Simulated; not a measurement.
# H4OSi: test of scalar relativity in Python

The task is a test of scalar relativity, for H4OSi.

All numbers are computed with an electronic-structure code, driven from Python. The levels of theory stand in the script.

### 1 Starting point

Bond lengths: O1–Si2 1.625 Å, O1–H3 0.952 Å, Si2–H4 1.464 Å, Si2–H5 1.454 Å, Si2–H6 1.464 Å. Angles: O1–Si2–H4 110.3°, O1–Si2–H5 101.6°, O1–Si2–H6 110.3°, H4–Si2–H5 112.8°, H4–Si2–H6 108.8°, H5–Si2–H6 112.9°, Si2–O1–H3 122.3°.

No structure file is read: the coordinates are typed or built in the script.

### 2 The script

run_x2c.py reads:

```python
# -*- coding: utf-8 -*-
"""Scalar relativity in H4OSi."""

import logging
import sys

import dft
import numpy as np

logging.basicConfig(stream=sys.stdout, format="%(name)s: %(message)s")
logger = logging.getLogger("h4osi")
logger.setLevel(logging.INFO)

GEOMETRY = """
O     0.60987   -0.98223    0.39855
Si   -0.05710    0.37443   -0.19755
H     0.10661   -1.62242    0.89184
H    -1.13174    0.04363   -1.13493
H     1.08415    1.00003   -0.84517
H    -0.61179    1.18655    0.88727
"""

h4osi = dft.Crystal.molecule()
for line in GEOMETRY.strip().splitlines():
    symbol, *xyz = line.split()
    h4osi = h4osi.atom(symbol, [float(v) for v in xyz])

calculation = h4osi.calculation().functional("PBE0").forces()
# a set contracted for a scalar-relativistic Hamiltonian goes with the relativistic run
sets = {"none": "cc-pVTZ", "scalar": "cc-pVTZ-DK"}
found = {kind: calculation.basis(gaussian=basis).pseudopotentials(relativity=kind).run().report for kind, basis in sets.items()}
for kind, each in found.items():
    dipole = 4.803205 * np.linalg.norm(each["charge_distribution"]["dipole_moment_e_ang"])
    logger.info(f"{kind:7s} E = {each['free_energy_ev']:.4f} eV  dipole {dipole:.3f} D  largest force component {np.abs(each['forces_ev_ang']).max():.4f} eV/A")
logger.info(f"relativity lowers the total energy by {found['none']['free_energy_ev'] - found['scalar']['free_energy_ev']:.3f} eV")
```

### 3 What the engine is handed

The engine receives this input (first run):

```yaml
crystal:
  periodic: [false, false, false]
  atoms:
    - { symbol: O, position_ang: [0.60987, -0.98223, 0.39855] }
    - { symbol: Si, position_ang: [-0.0571, 0.37443, -0.19755] }
    - { symbol: H, position_ang: [0.10661, -1.62242, 0.89184] }
    - { symbol: H, position_ang: [-1.13174, 0.04363, -1.13493] }
    - { symbol: H, position_ang: [1.08415, 1.00003, -0.84517] }
    - { symbol: H, position_ang: [-0.61179, 1.18655, 0.88727] }
basis:
  gaussian:
    orbitals: cc-pVTZ
hamiltonian:
  xc: pbe0
  pseudopotentials:
    relativity: none
output:
  forces: true
```

### 4 The run

Launch:

```bash
> python run_x2c.py
```

The program printed:

```text
h4osi: none    E = -9986.0894 eV  dipole 1.263 D  largest force component 0.8877 eV/A
h4osi: scalar  E = -10004.0391 eV  dipole 1.259 D  largest force component 0.8793 eV/A
h4osi: relativity lowers the total energy by 17.950 eV
```

Run time: 5.4 s. Hardware: 1 thread of Arm Neoverse V1, shared host; peak memory 0.24 GiB.

### 5 Inputs of later runs

The engine's inputs for the other runs:

Run 2, against run 1:

```diff
@@ -12 +12 @@
-    orbitals: cc-pVTZ
+    orbitals: cc-pVTZ-DK
@@ -16 +16 @@
-    relativity: none
+    relativity: scalar
```

### 6 What each run gave

From the records of these 2 runs:

```csv
run,basis,relativity,energy (eV),SCF cycles,CPU time (s)
1,cc-pVTZ,none,-9986.0894,15,2.3
2,cc-pVTZ-DK,scalar,-10004.0391,15,2.6
```

### 7 Outcome

| quantity | value |
| --- | --- |
| relativistic lowering of the total energy | 17.950 eV |
| runs compared | 2 |

What this shows: The total moves by -17.9 eV, nearly all in the cores, and the dipole stays at 1.26 D. The geometry is a force-field or estimated start, not a minimum of this method. The basis set changes with the Hamiltonian (a set recontracted for scalar relativity), and most of the change in the total lies in the cores.
